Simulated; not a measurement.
The C1–N2 bond of CHN (SMILES C#N) is stretched (multiplicity 1, the rest rigid).
Geometry at rest (charge 0, multiplicity 1):
```xyz
3

C      0.000     0.000    -0.497
N      0.000     0.000     0.649
H      0.000     0.000    -1.564
```

Cores are frozen in the correlated methods.

Codes used: unnamed code (Gaussian orbitals). Values without a source in brackets are computed.

FIC-MRCISD+Q on CASSCF(6,6)/cc-pVTZ, total energies (hartree):

| R (Å) | CASSCF | MRCISD | weight c² of the reference |
|---|---|---|---|
| 1.146 | -93.028731 | -93.258821 | 0.93709 |
| 2.006 | -92.735161 | -92.953958 | 0.92857 |
| 3.668 | -92.685024 | -92.885599 | 0.93342 |

**Question.** Add the Davidson correction (E_MRCISD − E_CASSCF)(1 − c²)/c² and give the energies above the first point at the three levels.

**Answer.** 
Corrections (hartree): -0.015446, -0.016830, -0.014307. Above the first point (kcal/mol):
- R = 2.006 Å: CASSCF 184.2, MRCISD 191.3, with the correction 190.4
- R = 3.668 Å: CASSCF 215.7, MRCISD 234.2, with the correction 234.9

The program is a code for electronic structure.
